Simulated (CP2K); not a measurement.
# BN2H5 (SMILES NBN) at HF/3-21G

What is the vertical electron affinity of BN2H5 at HF/3-21G? 

The calculation is run with CP2K 2026.2.

4 further runs of the same task are left out: 4 set aside as unsound or not needed.

**1. The molecule**

The species is BN2H5 (8 atoms), meant as a singlet with charge 0. As SMILES, `NBN`. Geometry: relaxed at PBE0-D4/def2-TZVP.

Bond lengths: N1–B2 1.409 Å, B2–N3 1.409 Å, N1–H4 1.005 Å, N1–H5 1.002 Å, B2–H6 1.200 Å, N3–H7 1.003 Å, N3–H8 1.005 Å. Angles: N1–B2–N3 122.9°, N1–B2–H6 118.5°, N3–B2–H6 118.5°, B2–N1–H4 124.5°, B2–N1–H5 121.9°, B2–N3–H7 121.9°, B2–N3–H8 124.5°, H4–N1–H5 113.6°, H7–N3–H8 113.6°.

**2. A single-point energy at HF/3-21G**

Input file calc.inp:

```
&GLOBAL
 PROJECT_NAME calc
 RUN_TYPE ENERGY
 PRINT_LEVEL MEDIUM
&END GLOBAL
&FORCE_EVAL
 METHOD QUICKSTEP
 &DFT
  BASIS_SET_FILE_NAME ./3_21g.basis
  POTENTIAL_FILE_NAME POTENTIAL
  &QS
   METHOD GAPW
   EPS_DEFAULT 1.0E-10
  &END QS
  &MGRID
   CUTOFF 280
   REL_CUTOFF 50
   NGRIDS 4
  &END MGRID
  &POISSON
   PERIODIC NONE
   POISSON_SOLVER WAVELET
  &END POISSON
  &SCF
   SCF_GUESS ATOMIC
   EPS_SCF 1.0E-07
   MAX_SCF 100
   ADDED_MOS 10
   &DIAGONALIZATION
    ALGORITHM STANDARD
   &END DIAGONALIZATION
   &MIXING
    METHOD DIRECT_P_MIXING
    ALPHA 0.4
   &END MIXING
  &END SCF
  &XC
   &XC_FUNCTIONAL NONE
   &END XC_FUNCTIONAL
   &HF
    FRACTION 1
    &SCREENING
     EPS_SCHWARZ 1.0E-10
    &END SCREENING
    &MEMORY
     MAX_MEMORY 1050
    &END MEMORY
   &END HF
  &END XC
  &PRINT
   &MOMENTS
    PERIODIC F
    REFERENCE COM
    MAX_MOMENT 1
   &END MOMENTS
   &MO ON
    ENERGIES T
    OCCUPATION_NUMBERS T
    NDIGITS 6
    &EACH
     QS_SCF 0
    &END EACH
    ADD_LAST NUMERIC
   &END MO
   &LOWDIN ON
   &END LOWDIN
   &HIRSHFELD OFF
   &END HIRSHFELD
   &MO_MOLDEN ON
    NDIGITS 8
   &END MO_MOLDEN
  &END PRINT
 &END DFT
 &SUBSYS
  &CELL
   ABC 13.1 13.1 13.1
   PERIODIC NONE
  &END CELL
  &COORD
   SCALED T
   N    0.41633969   0.55161832   0.45917176
   B    0.50528626   0.54170229   0.51883588
   N    0.55520992   0.44767176   0.53417176
   H    0.38154580   0.49352672   0.42311832
   H    0.38176718   0.61912977   0.44904962
   H    0.54005725   0.61666412   0.55833969
   H    0.61845420   0.44197710   0.57688168
   H    0.53206489   0.38087023   0.50441603
  &END COORD
  &KIND N
   BASIS_SET 3-21G
   POTENTIAL ALL
   LEBEDEV_GRID 194
   RADIAL_GRID 100
  &END KIND
  &KIND B
   BASIS_SET 3-21G
   POTENTIAL ALL
   LEBEDEV_GRID 194
   RADIAL_GRID 100
  &END KIND
  &KIND H
   BASIS_SET 3-21G
   POTENTIAL ALL
   LEBEDEV_GRID 194
   RADIAL_GRID 100
  &END KIND
 &END SUBSYS
&END FORCE_EVAL
```

Run with:

```bash
$ OMP_NUM_THREADS=1 cp2k.psmp calc.inp > calc.out
```

The log of the run:

```text
CP2K| version string:                                       CP2K version 2026.2
[...]
 GLOBAL| Method name                                                        CP2K
[...]
 GLOBAL| Run type                                                         ENERGY
[...]
 DFT| Spin restricted Kohn-Sham (RKS) calculation                            RKS
 DFT| Multiplicity                                                             1
[...]
 DFT| Charge                                                                   0
[...]
 QS| Method:                                                                GAPW
[...]
 QS| Density cutoff [a.u.]:                                                140.0
[...]
 QS| Relative density cutoff [a.u.]:                                        25.0
[...]
                             - Atoms:                                          8
[...]
                             - Spherical basis functions:                     37
[...]
 Number of electrons:                                                         24
[...]
     1 P_Mix/Diag. 0.40E+00    3.4     0.98838848      -136.6247445518 -1.37E+02
[...]
    16 DIIS/Diag.  0.18E-07    1.9     0.00000001      -135.8307777941 -1.14E-13
  *** SCF run converged in    16 steps ***
[...]
  Overlap energy of the core charge distribution:               0.00001424103769
  Self energy of the core charge distribution:               -118.90386108952306
  Core Hamiltonian energy:                                    -17.90179497253619
  Hartree energy:                                              42.50836704048545
  Exchange-correlation energy:                                  0.00000000000000
  Hartree-Fock Exchange energy:                               -18.94045735798256
[...]
                     Mulliken Population Analysis
 #  Atom  Element  Kind  Atomic population                           Net charge
       1     N        1          7.949444                             -0.949444
       2     B        2          4.251820                              0.748180
       3     N        1          7.949451                             -0.949451
       4     H        3          0.697021                              0.302979
       5     H        3          0.680614                              0.319386
       6     H        3          1.094040                             -0.094040
       7     H        3          0.680625                              0.319375
       8     H        3          0.696986                              0.303014
 # Total charge                             24.000000                  0.000000
[...]
  Dipole moment [Debye]
    X= -0.5630284E+00 Y= -0.1213533E+01 Z= -0.6390202E+00  Total=      1.4825689
 ENERGY| Total FORCE_EVAL ( QS ) energy [hartree]           -135.830777794096093
[...]
```

It took 36 s on 1 thread of Intel Xeon Platinum 8488C (Sapphire Rapids), shared host; peak memory 0.91 GiB.

**3. The doublet anion at the same level**

Input file calc.inp:

```
&GLOBAL
  PROJECT calc
  RUN_TYPE ENERGY
  PRINT_LEVEL MEDIUM
&END GLOBAL

&FORCE_EVAL
  METHOD Quickstep
  &DFT
    BASIS_SET_FILE_NAME ./3_21g.basis
    POTENTIAL_FILE_NAME POTENTIAL
    CHARGE -1
    MULTIPLICITY 2
    LSD T
    ! Quickstep
    &QS
      METHOD GAPW
      EPS_DEFAULT 1.0E-10
    &END QS
    ! plane-wave cutoff in Ry
    &MGRID
      CUTOFF 280
      REL_CUTOFF 50
      NGRIDS 4
    &END MGRID
    ! isolated system
    &POISSON
      PERIODIC NONE
      POISSON_SOLVER WAVELET
    &END POISSON
    ! SCF settings
    &SCF
      SCF_GUESS ATOMIC
      EPS_SCF 1.0E-06
      MAX_SCF 50
      &OT ON
        MINIMIZER CG
        PRECONDITIONER FULL_ALL
      &END OT
      &OUTER_SCF
        EPS_SCF 1.0E-06
        MAX_SCF 8
      &END OUTER_SCF
    &END SCF
    &XC
      &XC_FUNCTIONAL NONE
      &END XC_FUNCTIONAL
      ! exact exchange
      &HF
        FRACTION 1
        &SCREENING
          EPS_SCHWARZ 1.0E-10
          SCREEN_ON_INITIAL_P F
        &END SCREENING
        &INTERACTION_POTENTIAL
          POTENTIAL_TYPE COULOMB
        &END INTERACTION_POTENTIAL
        &MEMORY
          MAX_MEMORY 1050
        &END MEMORY
      &END HF
    &END XC
    ! extra output
    &PRINT
      &MOMENTS
        PERIODIC F
        REFERENCE COM
        MAX_MOMENT 1
      &END MOMENTS
      &MO_CUBES
        NLUMO 3
        NHOMO -1
        WRITE_CUBE F
      &END MO_CUBES
      &LOWDIN ON
      &END LOWDIN
      &HIRSHFELD OFF
      &END HIRSHFELD
    &END PRINT
  &END DFT
  ! structure
  &SUBSYS
    &CELL
      ABC [angstrom] 13.1 13.1 13.1
      PERIODIC NONE
    &END CELL
    &COORD
      N      5.454050     7.226200     6.015150
      B      6.619250     7.096300     6.796750
      N      7.273250     5.864500     6.997650
      H      4.998250     6.465200     5.542850
      H      5.001150     8.110600     5.882550
      H      7.074750     8.078300     7.314250
      H      8.101750     5.789900     7.557150
      H      6.970050     4.989400     6.607850
    &END COORD
    &KIND N
      BASIS_SET 3-21G
      POTENTIAL ALL
      LEBEDEV_GRID 194
      RADIAL_GRID 100
    &END KIND
    &KIND B
      BASIS_SET 3-21G
      POTENTIAL ALL
      LEBEDEV_GRID 194
      RADIAL_GRID 100
    &END KIND
    &KIND H
      BASIS_SET 3-21G
      POTENTIAL ALL
      LEBEDEV_GRID 194
      RADIAL_GRID 100
    &END KIND
  &END SUBSYS
&END FORCE_EVAL
```

Run with:

```bash
$ OMP_NUM_THREADS=1 cp2k.psmp -i calc.inp -o calc.out
```

The log of the run, shortened:

```text
CP2K| version string:                                       CP2K version 2026.2
[...]
 GLOBAL| Method name                                                        CP2K
[...]
 GLOBAL| Run type                                                         ENERGY
[...]
 DFT| Spin unrestricted (spin-polarized) Kohn-Sham calculation               UKS
 DFT| Multiplicity                                                             2
[...]
 DFT| Charge                                                                  -1
[...]
 QS| Method:                                                                GAPW
[...]
 QS| Density cutoff [a.u.]:                                                140.0
[...]
 QS| Relative density cutoff [a.u.]:                                        25.0
[...]
                             - Atoms:                                          8
[...]
                             - Spherical basis functions:                     37
[...]
 Number of electrons:                                                         13
[...]
     1 OT CG       0.15E+00    3.5     0.17599778      -128.0487277930 -1.28E+02
[...]
     9 OT CG       0.83E+00    2.4     0.00000064      -135.6030201995 -5.09E-10
  *** SCF run converged in     9 steps ***
[...]
  Overlap energy of the core charge distribution:               0.00001424102813
  Self energy of the core charge distribution:               -118.90386108952306
  Core Hamiltonian energy:                                    -17.34536828538546
  Hartree energy:                                              42.44025069186387
  Exchange-correlation energy:                                  0.00000000000000
  Hartree-Fock Exchange energy:                               -19.23653399005655
[...]
                     Mulliken Population Analysis
 #  Atom  Element  Kind  Atomic population (alpha,beta) Net charge  Spin moment
       1     N        1         3.978466     3.926405    -0.904870     0.052061
       2     B        2         2.975764     1.869088     0.155148     1.106675
       3     N        1         3.978477     3.926414    -0.904891     0.052063
       4     H        3         0.394500     0.406588     0.198912    -0.012089
[...]
  Dipole moment [Debye]
    X= -0.1238686E+01 Y= -0.2669795E+01 Z= -0.1406363E+01  Total=      3.2619024
[...]
 HOMO - LUMO gap [eV] :   15.897339
 ENERGY| Total FORCE_EVAL ( QS ) energy [hartree]           -135.603020199502595
[...]
```

Wall time 4.3 min (1 thread of Intel Xeon Platinum 8488C (Sapphire Rapids), shared host); peak memory 0.96 GiB.

**4. Results**

At HF/3-21G:

| quantity | value |
| --- | --- |
| singlet BN2H5: total energy | -135.83078 Eh |
| singlet BN2H5: dipole moment | 1.48 D |
| singlet BN2H5: HOMO energy | -9.89 eV |
| singlet BN2H5: LUMO energy | 6.91 eV |
| singlet BN2H5: HOMO–LUMO gap | 16.80 eV |
| doublet anion: total energy | -135.60302 Eh |
| doublet anion: HOMO energy (highest over α and β) | 5.43 eV |
| doublet anion: LUMO energy (lowest over α and β) | 13.17 eV |
| doublet anion: ⟨S²⟩ | 0.759 |
| vertical electron affinity (to the doublet anion) | -6.198 eV |

In words: The anion lies 6.20 eV (598 kJ/mol) above the neutral: the electron isn't bound at this level, and such a value depends on the basis. Without diffuse functions anions come out too high. Hartree–Fock misses the correlation that binds many anions. The HOMO (doublet anion) lies at positive energy, 5.43 eV: the electron is unbound at this level or held by a compact basis; values depend on the basis.
